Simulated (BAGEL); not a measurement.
**C3H4ClF (SMILES C/C(F)=C\Cl): HF/cc-pVDZ (density fitting with qzvpp-jkfit)**

What is the energy change on altering one bond length of C3H4ClF at HF/cc-pVDZ (density fitting with qzvpp-jkfit)? 

The results are computed with BAGEL 1.2.2.

### Step 1. The molecule

C3H4ClF has 9 atoms, charge 0, and is taken as a singlet. As SMILES, `C/C(F)=C\Cl`. The shape is that of a GFN2-xTB optimisation.

Bond lengths: C1–C2 1.488 Å, C2–F3 1.352 Å, C2–C4 1.326 Å, C4–Cl5 1.714 Å, C1–H6 1.089 Å, C1–H7 1.086 Å, C1–H8 1.089 Å, C4–H9 1.077 Å. Some angles: C1–C2–F3 114.8°, C1–C2–C4 127.8°, F3–C2–C4 117.4°, C2–C4–Cl5 121.1°, C2–C1–H6 110.3°, C2–C1–H7 109.6°, C2–C1–H8 110.3°, C2–C4–H9 123.2°, Cl5–C4–H9 115.7°, H6–C1–H7 109.3°.

### Step 2. A single-point energy at HF/cc-pVDZ (density fitting with qzvpp-jkfit)

Input file input.json:

```json
{ "bagel": [

{
  "title": "molecule",
  "basis": "cc-pvdz.json",
  "df_basis": "qzvpp-jkfit",
  "angstrom": true,
  "geometry": [
    { "atom": "C", "xyz": [   -0.140970,   -1.122640,   -0.219010 ] },
    { "atom": "C", "xyz": [    0.519750,    0.191320,    0.009940 ] },
    { "atom": "F", "xyz": [    1.869600,    0.167990,   -0.067980 ] },
    { "atom": "C", "xyz": [   -0.056480,    1.355560,    0.276800 ] },
    { "atom": "Cl", "xyz": [   -1.760720,    1.494330,    0.397310 ] },
    { "atom": "H", "xyz": [   -0.712410,   -1.417110,    0.659810 ] },
    { "atom": "H", "xyz": [    0.612040,   -1.877480,   -0.426680 ] },
    { "atom": "H", "xyz": [   -0.828690,   -1.058450,   -1.060600 ] },
    { "atom": "H", "xyz": [    0.497880,    2.266470,    0.430410 ] }
  ]
},
{
  "title": "hf"
},
{
  "title": "print",
  "file": "orbitals.molden",
  "orbitals": true
}

]}
```

The basis set cc-pVDZ is read from a file made from the Basis Set Exchange's data (not shown).

Started as:

```bash
BAGEL_NUM_THREADS=1 BAGEL input.json > input.out
```

Log:

```text
* using 1 threads per process

  ===============================================================
  ===============================================================

  *** Geometry ***

  { "atom" : "C", "xyz" : [     -0.266395,     -2.121482,     -0.413869 ] },
  { "atom" : "C", "xyz" : [      0.982185,      0.361542,      0.018784 ] },
  { "atom" : "F", "xyz" : [      3.533032,      0.317455,     -0.128464 ] },
  { "atom" : "C", "xyz" : [     -0.106732,      2.561637,      0.523076 ] },
  { "atom" : "Cl", "xyz" : [     -3.327279,      2.823874,      0.750807 ] },
  { "atom" : "H", "xyz" : [     -1.346260,     -2.677950,      1.246860 ] },
  { "atom" : "H", "xyz" : [      1.156588,     -3.547923,     -0.806308 ] },
  { "atom" : "H", "xyz" : [     -1.565997,     -2.000181,     -2.004244 ] },
  { "atom" : "H", "xyz" : [      0.940857,      4.283008,      0.813357 ] },

  Number of auxiliary basis functions:      502

  Since a DF basis is specified, we compute 2- and 3-index integrals:
    o Being stored without compression. Storage requirement is 0.035 GB

  Number of basis functions:       94
  Number of electrons      :       48

    * METHOD: MOLECULE                             0.29

  *** RHF ***

  === Nuclear Repulsion ===
   211.7019076763

      * DIIS with orbital gradients will be used.

  === RHF iteration (cc-pvdz.json) ===
      0       -674.71453658          0.01132693           0.09
      1       -674.82931526          0.00551585           0.09
      2       -674.85352229          0.00155555           0.09
      3       -674.85590914          0.00043720           0.09
      4       -674.85606170          0.00008179           0.10
      5       -674.85607111          0.00002375           0.09
      6       -674.85607228          0.00000969           0.09
      7       -674.85607240          0.00000317           0.08
      8       -674.85607242          0.00000129           0.09
      9       -674.85607242          0.00000052           0.09
     10       -674.85607242          0.00000018           0.09
     11       -674.85607242          0.00000007           0.09
     12       -674.85607242          0.00000003           0.08
     13       -674.85607242          0.00000001           0.08
    * SCF iteration converged.

    * Permanent dipole moment:
           (    0.074624,     0.381994,     0.072798) a.u.

    * METHOD: HF                                   1.44

    * METHOD: PRINT                                0.02

  ===============================================================
```

Wall time 1.9 s (1 thread of Arm Neoverse V1, shared host); peak memory 0.14 GiB.

### Step 3. The distorted shape at the same level

Input file calc.json:

```json
{ "bagel": [

{
  "title": "molecule",
  "basis": "cc-pvdz.json",
  "df_basis": "qzvpp-jkfit",
  "angstrom": true,
  "geometry": [
    { "atom": "C", "xyz": [   -0.743346,   -0.518800,   -0.052883 ] },
    { "atom": "C", "xyz": [   -0.082626,    0.795160,    0.176067 ] },
    { "atom": "F", "xyz": [    1.267224,    0.771830,    0.098147 ] },
    { "atom": "C", "xyz": [   -0.658856,    1.959400,    0.442927 ] },
    { "atom": "Cl", "xyz": [   -2.363096,    2.098170,    0.563437 ] },
    { "atom": "H", "xyz": [   -1.314786,   -0.813270,    0.825937 ] },
    { "atom": "H", "xyz": [    0.612040,   -1.877480,   -0.426680 ] },
    { "atom": "H", "xyz": [   -1.431066,   -0.454610,   -0.894473 ] },
    { "atom": "H", "xyz": [   -0.104496,    2.870310,    0.596537 ] }
  ]
},
{
  "title": "hf"
},
{
  "title": "print",
  "file": "orbitals.molden",
  "orbitals": true
}

]}
```

The basis set cc-pVDZ is read from a file made from the Basis Set Exchange's data (not shown).

Started as:

```bash
BAGEL_NUM_THREADS=1 BAGEL calc.json > calc.out
```

Log:

```text
* using 1 threads per process

  ===============================================================
  ===============================================================

  *** Geometry ***

  { "atom" : "C", "xyz" : [     -1.404720,     -0.980390,     -0.099934 ] },
  { "atom" : "C", "xyz" : [     -0.156141,      1.502635,      0.332718 ] },
  { "atom" : "F", "xyz" : [      2.394706,      1.458547,      0.185471 ] },
  { "atom" : "C", "xyz" : [     -1.245057,      3.702729,      0.837011 ] },
  { "atom" : "Cl", "xyz" : [     -4.465604,      3.964967,      1.064742 ] },
  { "atom" : "H", "xyz" : [     -2.484585,     -1.536858,      1.560795 ] },
  { "atom" : "H", "xyz" : [      1.156588,     -3.547923,     -0.806308 ] },
  { "atom" : "H", "xyz" : [     -2.704323,     -0.859088,     -1.690309 ] },
  { "atom" : "H", "xyz" : [     -0.197469,      5.424100,      1.127292 ] },

  Number of auxiliary basis functions:      502

  Since a DF basis is specified, we compute 2- and 3-index integrals:
    o Being stored without compression. Storage requirement is 0.035 GB

  Number of basis functions:       94
  Number of electrons      :       48

    * METHOD: MOLECULE                             0.31

  *** RHF ***

  === Nuclear Repulsion ===
   209.0464526658

      * DIIS with orbital gradients will be used.

  === RHF iteration (cc-pvdz.json) ===
      0       -674.54996609          0.01141528           0.10
      1       -674.67657962          0.00584404           0.09
      2       -674.70578270          0.00148082           0.10
      3       -674.70848022          0.00037864           0.09
      4       -674.70863831          0.00013540           0.09
      5       -674.70866281          0.00003678           0.09
      6       -674.70866634          0.00001125           0.09
      7       -674.70866661          0.00000413           0.09
      8       -674.70866663          0.00000153           0.09
      9       -674.70866663          0.00000072           0.09
     10       -674.70866663          0.00000024           0.09
     11       -674.70866663          0.00000009           0.09
     12       -674.70866663          0.00000004           0.09
     13       -674.70866663          0.00000001           0.09
     14       -674.70866663          0.00000001           0.09
    * SCF iteration converged.

    * Permanent dipole moment:
           (    0.298990,     0.059980,    -0.008927) a.u.

    * METHOD: HF                                   1.61

    * METHOD: PRINT                                0.02

  ===============================================================
```

Run time: 2.1 s. Hardware: 1 thread of Arm Neoverse V1, shared host; peak memory 0.14 GiB.

### Step 4. Outcome

Level: HF/cc-pVDZ (density fitting with qzvpp-jkfit).

| quantity | value |
| --- | --- |
| first shape: total energy | -674.85607 Eh |
| first shape: dipole moment | 1.01 D |
| first shape: HOMO energy | -9.72 eV |
| first shape: LUMO energy | 4.30 eV |
| first shape: HOMO–LUMO gap | 14.02 eV |
| distorted shape: total energy | -674.70867 Eh |
| distorted shape: dipole moment | 0.78 D |
| distorted shape: HOMO energy | -9.97 eV |
| distorted shape: LUMO energy | 1.49 eV |
| distorted shape: HOMO–LUMO gap | 11.46 eV |
| energy change with the C1–H7 bond stretched from 1.086 to 1.955 Å | 4.011 eV |

In words: With the C1–H7 bond stretched from 1.086 to 1.955 Å the energy rises by 4.01 eV (387 kJ/mol). The first shape isn't relaxed at this level, so the change isn't measured from a minimum. A restricted reference can't describe the breaking bond well at this length.
